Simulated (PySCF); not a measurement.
# C₂H₇B: spin-spin couplings and electronic excitations at several levels of theory, part 2 of 2

PySCF 2.14.0. Atoms count from 0. The steps go on from the part before.

## 7. Excited states and response: LDA/def2-SVPD

What the job is given:

```
{"job": {"kind": "uv", "xc": "LDA", "basis": "def2-SVPD", "ip": true}, "charge": 0, "multiplicity": 1}
B      1.375794     0.500335     0.143372
C      0.133505    -0.414318    -0.061493
C     -1.166692    -0.049529     0.642583
H      2.439198     0.182609    -0.343942
H      1.316764     1.544403     0.758200
H     -0.003392    -0.443778    -1.164548
H      0.440747    -1.455871     0.158888
H     -1.044450    -0.062374     1.736872
H     -1.987175    -0.741526     0.395679
H     -1.496978     0.964980     0.369864
```

Level: TDDFT LDA/def2-SVPD, vertical, gas phase, core orbitals frozen in the response.

Log:

```text
coarse grid: 7600 points
cycle   1  E = -103.9971924046  dE = -1.260e-01  |g| = 4.819e-01  |ddm| = 3.775e+00
cycle   2  E = -103.8943514602  dE =  1.028e-01  |g| = 7.770e-01  |ddm| = 1.309e+00
cycle   3  E = -104.0649592991  dE = -1.706e-01  |g| = 4.895e-02  |ddm| = 7.957e-01
cycle   4  E = -104.0656203092  dE = -6.610e-04  |g| = 1.793e-02  |ddm| = 1.270e-01
cycle   5  E = -104.0657206185  dE = -1.003e-04  |g| = 5.231e-03  |ddm| = 3.635e-02
cycle   6  E = -104.0657287447  dE = -8.126e-06  |g| = 8.127e-04  |ddm| = 9.588e-03
final grid: 71232 points
cycle   7  E = -104.0972337762  dE = -2.693e-05  |g| = 3.182e-03  |ddm| = 6.196e-02
cycle   8  E = -104.0972296681  dE =  4.108e-06  |g| = 5.063e-03  |ddm| = 8.351e-03
cycle   9  E = -104.0972364662  dE = -6.798e-06  |g| = 3.005e-04  |ddm| = 5.101e-03
cycle  10  E = -104.0972364903  dE = -2.414e-08  |g| = 6.861e-05  |ddm| = 5.921e-04
cycle  11  E = -104.0972364913  dE = -9.367e-10  |g| = 3.446e-05  |ddm| = 1.206e-04
cycle  12  E = -104.0972364915  dE = -2.998e-10  |g| = 4.073e-06  |ddm| = 4.323e-05
converged SCF energy = -104.0972364915

Static polarisability (au): isotropic 44.348, principal 37.407 44.519 51.118

Singlet excitations
state   eV       nm        f      main configurations
  1   5.0837    243.9   0.00038   H->L 0.89, H-1->L 0.10
  2   5.2051    238.2   0.00029   H-1->L 0.90, H->L 0.10
  3   6.0559    204.7   0.02842   H-2->L 0.98
  4   6.8338    181.4   0.00203   H-3->L 0.99
  5   7.5859    163.4   0.00034   H->L+1 0.99
  6   7.6547    162.0   0.04494   H-1->L+1 0.99
  7   7.7330    160.3   0.00273   H-4->L 0.98
  8   8.4456    146.8   0.00191   H->L+2 0.70, H-2->L+1 0.22
  9   8.4476    146.8   0.00108   H-2->L+1 0.78, H->L+2 0.20
 10   8.5915    144.3   0.05547   H->L+3 0.43, H-1->L+2 0.26, H-5->L 0.23

Triplet excitations (Tamm-Dancoff, eV): 4.6304 4.7240 5.6487 6.5846
Vertical ionisation energy (delta-SCF) = 11.0126 eV
Vertical electron affinity (delta-SCF) = -0.4777 eV
```

Run time: 39 s. Hardware: 1 thread of Arm Neoverse V1, shared host; peak memory 0.45 GiB.

In short: HOMO -7.46 eV, LUMO -2.58 eV; lowest singlet 5.08 eV.

## 8. Excited states and response: PBE/def2-SVPD

Same as in step 7 but for these lines:

```diff
@@ -1,2 +1,2 @@
-{"job": {"kind": "uv", "xc": "LDA", "basis": "def2-SVPD", "ip": true}, "charge": 0, "multiplicity": 1}
+{"job": {"kind": "uv", "xc": "PBE", "basis": "def2-SVPD", "ip": true}, "charge": 0, "multiplicity": 1}
 B      1.375794     0.500335     0.143372
```

Method: TDDFT PBE/def2-SVPD, vertical, gas phase, core orbitals frozen in the response.

Log:

```text
coarse grid: 7600 points
cycle   1  E = -104.9215856288  dE = -1.306e-01  |g| = 4.472e-01  |ddm| = 3.808e+00
cycle   2  E = -104.8404621728  dE =  8.112e-02  |g| = 7.021e-01  |ddm| = 1.241e+00
cycle   3  E = -104.9811112924  dE = -1.406e-01  |g| = 4.451e-02  |ddm| = 7.168e-01
cycle   4  E = -104.9816824009  dE = -5.711e-04  |g| = 1.399e-02  |ddm| = 1.092e-01
cycle   5  E = -104.9817421205  dE = -5.972e-05  |g| = 4.612e-03  |ddm| = 3.066e-02
cycle   6  E = -104.9817485814  dE = -6.461e-06  |g| = 6.211e-04  |ddm| = 8.172e-03
final grid: 71232 points
cycle   7  E = -105.0047689691  dE = -1.801e-05  |g| = 9.723e-03  |ddm| = 7.157e-02
cycle   8  E = -105.0047293263  dE =  3.964e-05  |g| = 1.551e-02  |ddm| = 2.553e-02
cycle   9  E = -105.0047947201  dE = -6.539e-05  |g| = 6.983e-04  |ddm| = 1.541e-02
cycle  10  E = -105.0047948638  dE = -1.437e-07  |g| = 1.275e-04  |ddm| = 1.401e-03
cycle  11  E = -105.0047948691  dE = -5.267e-09  |g| = 2.737e-05  |ddm| = 2.462e-04
cycle  12  E = -105.0047948693  dE = -2.057e-10  |g| = 9.022e-06  |ddm| = 5.710e-05
converged SCF energy = -105.0047948693

Static polarisability (au): isotropic 43.382, principal 36.657 43.576 49.913

Singlet excitations
state   eV       nm        f      main configurations
  1   5.2619    235.6   0.00041   H->L 0.94
  2   5.4213    228.7   0.00026   H-1->L 0.94
  3   6.2887    197.2   0.02741   H-2->L 0.98
  4   7.0043    177.0   0.00186   H-3->L 0.99
  5   7.5882    163.4   0.00213   H->L+1 0.99
  6   7.7033    160.9   0.04196   H-1->L+1 0.99
  7   7.9060    156.8   0.00218   H-4->L 0.99
  8   8.4180    147.3   0.00582   H->L+2 0.96
  9   8.4853    146.1   0.00036   H-2->L+1 1.00
 10   8.5896    144.3   0.08111   H->L+3 0.96

Triplet excitations (Tamm-Dancoff, eV): 4.7074 4.7934 5.8629 6.7213
Vertical ionisation energy (delta-SCF) = 10.7739 eV
Vertical electron affinity (delta-SCF) = -0.5836 eV
```

Wall time 44 s (1 thread of Arm Neoverse V1, shared host); peak memory 0.46 GiB.

Key values: HOMO -7.42 eV, LUMO -2.31 eV; lowest singlet 5.26 eV.

## 9. Ultraviolet spectrum: B3LYP/def2-SVPD

Same as in step 8 but for these lines:

```diff
@@ -1,2 +1,2 @@
-{"job": {"kind": "uv", "xc": "PBE", "basis": "def2-SVPD", "ip": true}, "charge": 0, "multiplicity": 1}
+{"job": {"kind": "uv", "xc": "B3LYP", "basis": "def2-SVPD", "ip": true}, "charge": 0, "multiplicity": 1}
 B      1.375794     0.500335     0.143372
```

Level: TDDFT B3LYP/def2-SVPD, vertical, gas phase, core orbitals frozen in the response.

Log:

```text
coarse grid: 7600 points
cycle   1  E = -105.1306514429  dE = -1.022e-01  |g| = 3.441e-01  |ddm| = 3.837e+00
cycle   2  E = -105.1165568822  dE =  1.409e-02  |g| = 4.179e-01  |ddm| = 9.019e-01
cycle   3  E = -105.1646426185  dE = -4.809e-02  |g| = 2.468e-02  |ddm| = 4.355e-01
cycle   4  E = -105.1648059484  dE = -1.633e-04  |g| = 7.253e-03  |ddm| = 5.791e-02
cycle   5  E = -105.1648218533  dE = -1.590e-05  |g| = 2.119e-03  |ddm| = 1.705e-02
cycle   6  E = -105.1648232137  dE = -1.360e-06  |g| = 2.366e-04  |ddm| = 3.875e-03
final grid: 71232 points
cycle   7  E = -105.1868212613  dE = -2.118e-05  |g| = 4.057e-03  |ddm| = 5.658e-02
cycle   8  E = -105.1868186219  dE =  2.639e-06  |g| = 5.147e-03  |ddm| = 1.005e-02
cycle   9  E = -105.1868256880  dE = -7.066e-06  |g| = 1.571e-04  |ddm| = 5.312e-03
cycle  10  E = -105.1868256942  dE = -6.208e-09  |g| = 3.741e-05  |ddm| = 4.050e-04
cycle  11  E = -105.1868256945  dE = -3.434e-10  |g| = 1.480e-05  |ddm| = 8.267e-05
converged SCF energy = -105.1868256945

Static polarisability (au): isotropic 42.124, principal 35.960 42.490 47.922

Singlet excitations
state   eV       nm        f      main configurations
  1   5.6657    218.8   0.00067   H->L 0.98
  2   5.7714    214.8   0.00038   H-1->L 0.99
  3   7.1539    173.3   0.03482   H-2->L 0.99
  4   7.7782    159.4   0.00212   H-3->L 0.97
  5   8.1041    153.0   0.00346   H->L+1 0.97
  6   8.3229    149.0   0.04662   H-1->L+1 0.97
  7   8.7920    141.0   0.00295   H-4->L 0.97
  8   8.9744    138.2   0.00077   H-2->L+1 0.96
  9   9.0003    137.8   0.00980   H->L+2 0.96
 10   9.1313    135.8   0.14292   H->L+3 0.94

Triplet excitations (Tamm-Dancoff, eV): 5.0893 5.2008 6.6805 7.5173
Vertical ionisation energy (delta-SCF) = 11.1416 eV
Vertical electron affinity (delta-SCF) = -0.6966 eV
```

Wall time 57 s (1 thread of Arm Neoverse V1, shared host); peak memory 0.52 GiB.

In short: HOMO -8.61 eV, LUMO -1.51 eV; lowest singlet 5.67 eV.

## 10. Excited states and response: PBE0/def2-SVPD

Same as in step 9 but for these lines:

```diff
@@ -1,2 +1,2 @@
-{"job": {"kind": "uv", "xc": "B3LYP", "basis": "def2-SVPD", "ip": true}, "charge": 0, "multiplicity": 1}
+{"job": {"kind": "uv", "xc": "PBE0", "basis": "def2-SVPD", "ip": true}, "charge": 0, "multiplicity": 1}
 B      1.375794     0.500335     0.143372
```

With the program's defaults for keys left out, this is: TDDFT PBE0/def2-SVPD, vertical, gas phase, core orbitals frozen in the response.

Log:

```text
coarse grid: 7600 points
cycle   1  E = -104.9919138211  dE = -9.233e-02  |g| = 2.989e-01  |ddm| = 3.440e+00
cycle   2  E = -104.9876731779  dE =  4.241e-03  |g| = 3.330e-01  |ddm| = 7.460e-01
cycle   3  E = -105.0177615252  dE = -3.009e-02  |g| = 2.028e-02  |ddm| = 3.359e-01
cycle   4  E = -105.0178681233  dE = -1.066e-04  |g| = 6.563e-03  |ddm| = 4.293e-02
cycle   5  E = -105.0178812334  dE = -1.311e-05  |g| = 1.636e-03  |ddm| = 1.424e-02
cycle   6  E = -105.0178820036  dE = -7.703e-07  |g| = 2.109e-04  |ddm| = 2.786e-03
final grid: 71232 points
cycle   7  E = -105.0346837481  dE = -1.657e-05  |g| = 5.584e-03  |ddm| = 4.792e-02
cycle   8  E = -105.0346809741  dE =  2.774e-06  |g| = 6.503e-03  |ddm| = 1.257e-02
cycle   9  E = -105.0346923245  dE = -1.135e-05  |g| = 2.782e-04  |ddm| = 6.520e-03
cycle  10  E = -105.0346923466  dE = -2.206e-08  |g| = 5.316e-05  |ddm| = 5.797e-04
cycle  11  E = -105.0346923474  dE = -8.290e-10  |g| = 1.682e-05  |ddm| = 1.177e-04
converged SCF energy = -105.0346923474

Static polarisability (au): isotropic 41.717, principal 35.625 41.985 47.543

Singlet excitations
state   eV       nm        f      main configurations
  1   5.7223    216.7   0.00050   H->L 0.95
  2   5.7946    214.0   0.00062   H-1->L 0.97
  3   7.3121    169.6   0.03843   H-2->L 0.99
  4   7.9747    155.5   0.00253   H-3->L 0.96
  5   8.3228    149.0   0.00288   H->L+1 0.96
  6   8.5315    145.3   0.05109   H-1->L+1 0.96
  7   9.0160    137.5   0.00360   H-4->L 0.97
  8   9.1894    134.9   0.00121   H-2->L+1 0.95
  9   9.2425    134.1   0.01704   H->L+2 0.95
 10   9.3713    132.3   0.15975   H->L+3 0.85, H-1->L+2 0.13

Triplet excitations (Tamm-Dancoff, eV): 5.0067 5.1481 6.7887 7.6431
Vertical ionisation energy (delta-SCF) = 11.1131 eV
Vertical electron affinity (delta-SCF) = -0.6592 eV
```

Wall time 55 s (1 thread of Arm Neoverse V1, shared host); peak memory 0.52 GiB.

In short: HOMO -8.80 eV, LUMO -1.25 eV; lowest singlet 5.72 eV.

## 11. Excited states and response: BHandHLYP/def2-SVPD

Same as in step 10 but for these lines:

```diff
@@ -1,2 +1,2 @@
-{"job": {"kind": "uv", "xc": "PBE0", "basis": "def2-SVPD", "ip": true}, "charge": 0, "multiplicity": 1}
+{"job": {"kind": "uv", "xc": "BHandHLYP", "basis": "def2-SVPD", "ip": true}, "charge": 0, "multiplicity": 1}
 B      1.375794     0.500335     0.143372
```

With the program's defaults for keys left out, this is: TDDFT BHandHLYP/def2-SVPD, vertical, gas phase, core orbitals frozen in the response.

Log:

```text
coarse grid: 7600 points
cycle   1  E = -105.0764423877  dE = -3.254e-02  |g| = 2.363e-01  |ddm| = 3.450e+00
cycle   2  E = -105.0875602314  dE = -1.112e-02  |g| = 1.563e-01  |ddm| = 5.809e-01
cycle   3  E = -105.0938959213  dE = -6.336e-03  |g| = 3.141e-02  |ddm| = 1.940e-01
cycle   4  E = -105.0941844527  dE = -2.885e-04  |g| = 2.543e-03  |ddm| = 5.255e-02
cycle   5  E = -105.0941867178  dE = -2.265e-06  |g| = 7.336e-04  |ddm| = 6.549e-03
final grid: 71232 points
cycle   6  E = -105.1088826030  dE = -1.042e-05  |g| = 2.061e-03  |ddm| = 3.521e-02
cycle   7  E = -105.1088829372  dE = -3.342e-07  |g| = 1.768e-03  |ddm| = 5.665e-03
cycle   8  E = -105.1088837544  dE = -8.172e-07  |g| = 8.004e-05  |ddm| = 1.906e-03
cycle   9  E = -105.1088837564  dE = -2.023e-09  |g| = 2.754e-05  |ddm| = 2.557e-04
cycle  10  E = -105.1088837567  dE = -2.673e-10  |g| = 4.663e-06  |ddm| = 6.012e-05
converged SCF energy = -105.1088837567

Static polarisability (au): isotropic 40.569, principal 34.977 40.971 45.759

Singlet excitations
state   eV       nm        f      main configurations
  1   6.0829    203.8   0.00048   H->L 0.76, H-1->L 0.17
  2   6.1752    200.8   0.00122   H-1->L 0.78, H->L 0.17
  3   8.2649    150.0   0.04656   H-2->L 0.97
  4   8.8043    140.8   0.00345   H->L+1 0.86
  5   8.8779    139.7   0.00318   H-3->L 0.87
  6   9.0826    136.5   0.05930   H-1->L+1 0.93
  7   9.6253    128.8   0.00224   H-2->L+1 0.83, H-2->L+2 0.12
  8   9.7875    126.7   0.02506   H->L+2 0.82
  9   9.8927    125.3   0.18049   H->L+3 0.72, H-1->L+2 0.19
 10  10.0206    123.7   0.00988   H-1->L+2 0.53, H->L+3 0.20, H-1->L+3 0.15

Triplet excitations (Tamm-Dancoff, eV): 5.3780 5.5668 7.6874 8.5108
Vertical ionisation energy (delta-SCF) = 11.3159 eV
```

Run time: 39 s. Hardware: 1 thread of Arm Neoverse V1, shared host; peak memory 0.51 GiB.

In short: HOMO -10.14 eV, LUMO -0.19 eV; lowest singlet 6.08 eV.

## 12. Excited states and response: CAM-B3LYP/def2-SVPD

Same as in step 11 but for these lines:

```diff
@@ -1,2 +1,2 @@
-{"job": {"kind": "uv", "xc": "BHandHLYP", "basis": "def2-SVPD", "ip": true}, "charge": 0, "multiplicity": 1}
+{"job": {"kind": "uv", "xc": "CAM-B3LYP", "basis": "def2-SVPD", "ip": true}, "charge": 0, "multiplicity": 1}
 B      1.375794     0.500335     0.143372
```

Level: TDDFT CAM-B3LYP/def2-SVPD, vertical, gas phase, core orbitals frozen in the response.

Log:

```text
coarse grid: 7600 points
cycle   1  E = -105.0636584067  dE = -2.432e-02  |g| = 2.397e-01  |ddm| = 3.679e+00
cycle   2  E = -105.0713960202  dE = -7.738e-03  |g| = 1.896e-01  |ddm| = 5.528e-01
cycle   3  E = -105.0806734408  dE = -9.277e-03  |g| = 2.271e-02  |ddm| = 2.270e-01
cycle   4  E = -105.0808351988  dE = -1.618e-04  |g| = 2.987e-03  |ddm| = 4.956e-02
cycle   5  E = -105.0808383282  dE = -3.129e-06  |g| = 8.166e-04  |ddm| = 8.429e-03
final grid: 71232 points
cycle   6  E = -105.1035198881  dE = -1.695e-05  |g| = 2.616e-03  |ddm| = 3.473e-02
cycle   7  E = -105.1035202445  dE = -3.564e-07  |g| = 2.407e-03  |ddm| = 6.850e-03
cycle   8  E = -105.1035217278  dE = -1.483e-06  |g| = 9.190e-05  |ddm| = 2.628e-03
cycle   9  E = -105.1035217305  dE = -2.750e-09  |g| = 3.380e-05  |ddm| = 3.284e-04
cycle  10  E = -105.1035217309  dE = -3.963e-10  |g| = 6.060e-06  |ddm| = 7.578e-05
converged SCF energy = -105.1035217309

Static polarisability (au): isotropic 41.567, principal 35.743 41.962 46.997

Singlet excitations
state   eV       nm        f      main configurations
  1   5.7943    214.0   0.00031   H->L 0.71, H-1->L 0.23
  2   5.8764    211.0   0.00115   H-1->L 0.73, H->L 0.22
  3   7.7691    159.6   0.04596   H-2->L 0.98
  4   8.3700    148.1   0.00253   H-3->L 0.89
  5   8.4843    146.1   0.00372   H->L+1 0.87
  6   8.7484    141.7   0.05412   H-1->L+1 0.93
  7   9.3005    133.3   0.00173   H-2->L+1 0.82, H-2->L+2 0.13
  8   9.4843    130.7   0.01784   H->L+2 0.79
  9   9.5770    129.5   0.13317   H->L+3 0.51, H-4->L 0.21, H-1->L+2 0.19
 10   9.6111    129.0   0.03985   H-4->L 0.68, H->L+3 0.16

Triplet excitations (Tamm-Dancoff, eV): 5.1322 5.3094 7.2001 8.0601
Vertical ionisation energy (delta-SCF) = 11.3149 eV
Vertical electron affinity (delta-SCF) = -0.7254 eV
```

Run time: 52 s. Hardware: 1 thread of Arm Neoverse V1, shared host; peak memory 0.54 GiB.

In short: HOMO -10.25 eV, LUMO -0.14 eV; lowest singlet 5.79 eV.

## 13. Run by run: spin-spin couplings

Couplings (Hz), each a mean over the pairs like the one named, with basis size and wall time:

```csv
run,B0–H3,C2–H7,C1–H5,B0–C1,C1–C2,H5–H6,H7–H8,functions,time
B3LYP/def2-TZVP,128.1,124.7,109.8,51.9,36.3,-20.6,-12.2,135,10 s
B3LYP/cc-pVTZ,131.9,117.2,101.7,46.9,26.6,-20.3,-11.6,188,15 s
B3LYP/6-31G*,142.2,140.9,129.4,59.9,49.7,-23.8,-15.7,56,2.4 s
```

## 14. Comparing the runs: electronic excitations

Excitations and ground-state properties, with basis size and wall time:

```csv
run,lowest singlet (eV),brightest (eV),f,gap (eV),α (Å³),μ (D),functions,time
HF/def2-SVPD,6.64,10.85,0.211,14.42,5.79,0.57,116,5.7 s
LDA/def2-SVPD,5.08,8.59,0.055,4.88,6.57,0.84,116,39 s
PBE/def2-SVPD,5.26,8.59,0.081,5.11,6.43,0.79,116,44 s
B3LYP/def2-SVPD,5.67,9.13,0.143,7.11,6.24,0.70,116,57 s
PBE0/def2-SVPD,5.72,9.37,0.160,7.55,6.18,0.72,116,55 s
BHandHLYP/def2-SVPD,6.08,9.89,0.180,9.96,6.01,0.63,116,39 s
CAM-B3LYP/def2-SVPD,5.79,9.58,0.133,10.11,6.16,0.68,116,52 s
```

## 15. Summary of results

What follows sums up all 2 parts.

```
                                       quantity                         value
                                    point group                            C1
           rotational constants (main isotopes)         33.53, 8.47, 7.37 GHz
largest coupling of the table (B3LYP/def2-TZVP)       ¹J(B,H) B0–H3, 128.1 Hz
                  lowest singlet (HF/def2-SVPD)   6.64 eV (187 nm), f = 0.000
       brightest single state of those computed  state 9, 10.85 eV, f = 0.211
                                 lowest triplet                       5.66 eV
              vertical ionisation energy (ΔSCF)                      10.74 eV
        range of J(B0,H3), mean over like pairs             128.1 to 142.2 Hz
                    range of the lowest singlet               5.08 to 6.64 eV
```

Single values in the summary come from the first run of each kind that ended normally (B3LYP/def2-TZVP; HF/def2-SVPD), which need not be the best level. Over 8 steps the energy fell by 0.116 eV; of the close pairs, C2–H8 changed most, 1.061 to 1.101 Å. No frequency check was run at this level, so the end point may be a saddle. Of the pairs tabulated at B3LYP/def2-TZVP, B0–H3 (mean over like pairs) couples most strongly (128.1 Hz; Fermi contact 129.0 Hz). The lowest singlet, at 6.64 eV, is HOMO→LUMO+1 0.44, HOMO−1→LUMO+1 0.33 and is dark; of the 10 states computed, the strongest absorption comes from state 9 at 10.85 eV. The lowest triplet lies 0.98 eV below the lowest singlet (triplets in Tamm-Dancoff, singlets in full TDDFT). At HF/def2-SVPD, the highest states lie near or above the ionisation energy, where they hang on the basis. The orbital energy would give 12.22 eV for ionisation, ΔSCF gives 10.74 eV. The coupling B0–H3, as a mean over pairs of its kind, runs from 128.1 Hz (B3LYP/def2-TZVP) to 142.2 Hz (B3LYP/6-31G*). The lowest singlet runs from 5.08 eV (LDA/def2-SVPD) to 6.64 eV (HF/def2-SVPD), while the orbital gap spans 4.88 to 14.42 eV: the excitation energy moves far less from run to run than the orbital gap does. The lowest state need not be the same one in every run. The runs solved for a few states only, so the brightest column depends on that window. Couplings from bases without tight functions are rough.
